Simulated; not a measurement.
Input file:

```yaml
crystal:
  periodic: [false, false, false]
  atoms:
    - {symbol: B, position_ang: [-0.013306, -1.375340, 1.734784]}
    - {symbol: Ga, position_ang: [-0.014139, 0.269395, 0.533316]}
    - {symbol: Cl, position_ang: [0.033825, -0.160396, -1.605025]}
    - {symbol: H, position_ang: [-0.068952, 1.758344, 0.956217]}
basis:
  gaussian: {orbitals: cc-pVDZ}
magnetization: {spin_polarized: true, initial_magnetization: 2}
hamiltonian: {xc: {name: PBE0}}
correlation: {method: ccsd_t, electrons: outside_noble_gas}
scf: {omitted_lower_state_checks: [cluster_reference]}
```

```sh
$ dft run in.yaml --threads 1 --pin off --events-out ev --progress --plain --max-ram 2393MiB
```

(1) Roughly how long does this take on 1 thread of Arm Neoverse V1, shared host, and how much host memory?

```
these checks for a lower state are left out or cut short: cluster_reference
693 factors; integrals over basis functions are off by at most 7.2e-4 eV
mean field evaluation 1: about -65576.5371 eV, gradient 1.0e1 eV
mean field evaluation 2: about -65576.5721 eV, gradient 1.0e1 eV
mean field evaluation 4: about -65577.3199 eV, gradient 1.5e0 eV
mean field evaluation 8: about -65577.3553 eV, gradient 1.5e-1 eV
mean field evaluation 16: about -65577.3561 eV, gradient 9.3e-4 eV
mean field evaluation 32: about -65577.3100 eV, gradient 7.7e-1 eV
mean field -65577.35611096 eV, -2409.9233871495 hartree, gradient 8.3e-6 eV, S^2 2.002632; 2 other end points of the search recorded, 0 dependent functions left out
20 core orbitals not correlated: weight in the atoms' cores, before any rotation towards them, 0.988 or more for the frozen orbitals, at most 0.013 for the correlated occupied ones
reference -65522.20319008 eV, -2407.8965546911 hartree; 8, 6 occupied and 36, 38 virtual orbitals, 693 factors
second order -6.40952781 eV of doubles, -0.24175988 eV of singles
cycle   1  -7.18496420 eV  change   -5.4e-1 eV  update   7.2e-2
cycle   2  -7.37781890 eV  change   -1.9e-1 eV  update   2.7e-2
cycle   3  -7.44769054 eV  change   -7.0e-2 eV  update   1.3e-2
cycle   4  -7.45313934 eV  change   -5.4e-3 eV  update   5.3e-3
cycle   5  -7.45423412 eV  change   -1.1e-3 eV  update   2.8e-3
cycle   6  -7.45498188 eV  change   -7.5e-4 eV  update   1.3e-3
cycle   7  -7.45505041 eV  change   -6.9e-5 eV  update   5.5e-4
cycle   8  -7.45514085 eV  change   -9.0e-5 eV  update   2.7e-4
cycle   9  -7.45518730 eV  change   -4.6e-5 eV  update   1.6e-4
cycle  10  -7.45512505 eV  change    6.2e-5 eV  update   1.0e-4
cycle  11  -7.45512286 eV  change    2.2e-6 eV  update   6.7e-5
cycle  12  -7.45513175 eV  change   -8.9e-6 eV  update   3.9e-5
cycle  13  -7.45514725 eV  change   -1.6e-5 eV  update   1.9e-5
cycle  14  -7.45515085 eV  change   -3.6e-6 eV  update   8.6e-6
perturbative correction -0.19138238 eV, -0.0070331727 hartree
Total energy: -65529.84972332 eV, -2408.1775596044 hartree
Checks for a lower state left out: cluster_reference
```

## Answers

(1) 8.5 s wall and 0.2 GiB.
